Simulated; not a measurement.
Program: an electronic-structure code.

Input file:

```yaml
crystal:
  periodic: [false, false, false]
  atoms:
    - { symbol: Al, position_ang: [-0.2832, -0.9341, 0.7424] }
    - { symbol: "N", position_ang: [-0.5312, 1.1751, 0.0378] }
    - { symbol: H, position_ang: [-1.4391, -1.8899, 0.4193] }
    - { symbol: H, position_ang: [0.5321, -1.1036, 2.035] }
    - { symbol: H, position_ang: [0.3227, 0.4594, -0.709] }
    - { symbol: O, position_ang: [0.9369, -0.617, -1.0329] }
    - { symbol: H, position_ang: [-0.051, 1.9704, 0.442] }
    - { symbol: H, position_ang: [-1.3, 1.5079, -0.53] }
    - { symbol: H, position_ang: [1.8128, -0.5683, -1.4046] }
magnetization:
  spin_polarized: true
  initial_magnetization: 1
basis:
  gaussian: { orbitals: "6-31G*" }
hamiltonian:
  xc: pbe
md:
  timestep: 0.5
  n_steps: 25
  ensemble: nve
  temperature: 300.0
  initial_velocities: maxwell_boltzmann
  seed: 804342
```

Command:

```bash
$ dft run input.yaml --threads 1 --pin off --max-ram 2048MiB --backend cpu --events-out ev --progress --plain --runs-dir out
```

Q: Does this input run?

A: The program refused the input.

```
Error: a molecule whose nuclei and cores have a total charge of 34 cannot have a net charge of 0 together with 1 unpaired electrons
```

The PBE/6-31G* dynamics run behind this (9 atoms in its input) lasted 0.04 s of wall time on one thread of Intel Xeon Platinum 8259CL (Skylake/Cascade Lake). The host was shared, so the time is rough. The program was a development build.
